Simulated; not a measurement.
A made-up structure of CH$_{3}$NS$_{2}$, closed shell:

```xyz
7
angstrom
N 1.1237 -1.2192 0.3015
C 0.2970 -0.2818 0.1495
S 0.3726 1.0643 1.2866
S -0.9403 -0.2585 -1.1277
H 1.0745 -1.9079 -0.4457
H 1.2933 -1.3124 1.3030
H -1.0619 1.0736 -1.2307
```

It is relaxed with PBE-D4/def2-SVP and then PBE0-D4/def2-TZVP. Atoms count as bonded within 1.22 times the sum of their covalent radii (H–H: 0.88 Å). The end point is not checked to be a true minimum.

Question: Does its bonding change? (A judgement: the text doesn't fix the answer.)

Answer: By the calculation: No: no bond forms or breaks.

Where it ends: The first stage lowers the energy by 0.92 eV in 7 steps. It ends as CH₃NS₂ ([NH2][C]([S])[SH]):
```xyz
7
angstrom
N 0.9803 -1.2726 0.3501
C 0.2669 -0.1491 0.1871
S 0.2707 1.0968 1.2530
S -0.6718 -0.1743 -1.3065
H 0.9645 -2.0265 -0.3149
H 1.5504 -1.3550 1.1741
H -1.2022 1.0387 -1.1065
```

Labels in which every atom is bracketed show which atoms are joined, not bond orders.

For scale, one of the runs: PBE0-D4/def2-TZVP relaxation, 154 basis functions, launched by `dft run in.yaml --threads 2 --pin off --events-out ev --progress --plain --max-ram 4352MiB`. The run took about 16 s on 2 CPU threads of an Intel Xeon Platinum 8488C (shared host).
